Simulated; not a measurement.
Cubic ReO3 was calculated with LDA (PAW).

Run with plane-wave cutoff 520 eV, 14×14×14 k mesh, Fermi–Dirac smearing 0.05 eV, no spin polarisation, scalar-relativistic PAW data made under PBE.

Cell (relaxed at this level):

```
CELL_PARAMETERS angstrom
      3.72342     0.00000     0.00000
      0.00000     3.72342     0.00000
      0.00000     0.00000     3.72342
ATOMIC_POSITIONS crystal
  Re 0.00000 0.00000 0.00000
  O  0.50000 0.00000 0.00000
  O  0.00000 0.50000 0.00000
  O  0.00000 0.00000 0.50000
```

Question: Predict the bulk modulus B0 and pressure derivative B′ of the bulk modulus.

Answer: 
* **bulk modulus B0**: 274 GPa
* **pressure derivative B′ of the bulk modulus**: 4.6

The run finds no gap.

Spin–orbit coupling is not included.

Computed values are for the static lattice.

The result took around 90 core-seconds (rough).
